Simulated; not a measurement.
Candidate structures and what became of them. SiH4. Multiplicity 1 throughout.

Calculation: PBE/def2-TZVP, restricted.

```json
[
 {"": "A", "start": "square pyramidal with the centre at the apex", "first stationary point": "minimum", "final structure": "same bonds, tetrahedral", "point group": "Td", "ΔE (kcal/mol)": "0.0"},
 {"": "B", "start": "square planar", "first stationary point": "first-order saddle (D4h; square planar; against the end: H–Si 1.55 against 1.49 Å; sorted bond angles differing by up to 70°)", "final structure": "same bonds, tetrahedral", "point group": "Td", "ΔE (kcal/mol)": "0.0"},
 {"": "C", "start": "tetrahedral", "first stationary point": "minimum", "final structure": "same bonds, tetrahedral", "point group": "Td", "ΔE (kcal/mol)": "0.0"},
 {"": "D", "start": "trigonal monopyramidal", "first stationary point": "minimum", "final structure": "same bonds, tetrahedral", "point group": "Td", "ΔE (kcal/mol)": "0.0"},
 {"": "E", "start": "seesaw", "first stationary point": "minimum", "final structure": "same bonds, tetrahedral", "point group": "Td", "ΔE (kcal/mol)": "0.0"}
]
```

A symmetric start tends to keep its symmetry and may stop on a saddle point; such points were followed down their imaginary modes. ΔE is the electronic energy of the final structure above the lowest one found. Bonds are judged by distance (1.2 times the sum of covalent radii, 1.32 for bridging hydrogen, 1.5 where pieces are held stiffly; atoms across a flat four-ring of two O, N, S or halogen bridges, and doubly bridged s-block atoms, are not joined). A few starts can't show that the lowest structure is among them.
